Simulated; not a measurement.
C3H8O2 (`COCCO`). Total charge 0; spin multiplicity 1.

```xyz
13

C     2.0779    0.1409    0.3722
O     0.9626    0.1881   -0.4726
C    -0.2296   -0.1261    0.1906
C    -1.3635   -0.0739   -0.8115
O    -2.6011   -0.3918   -0.2160
H     2.9546    0.3968   -0.2231
H     1.9872    0.8593    1.1993
H     2.2175   -0.8617    0.7999
H    -0.4173    0.5919    1.0082
H    -0.1807   -1.1286    0.6418
H    -1.3799    0.9123   -1.2927
H    -1.1931   -0.8174   -1.5925
H    -2.8346    0.3102    0.3964
```

(1) Give the diagnostics of a CCSD(T)/def2-TZVPP run (frozen core, the Gaussian-basis code of the program). (Best estimate.)

Results:

(1) The program gave: T1 = 0.0100, largest single amplitude 0.009, largest double 0.011, (T) share of the correlation energy 3.6 %, 9 CCSD cycles. The RHF solution is stable towards an unrestricted one. T1 lies under the customary mark of 0.02 for closed shells.
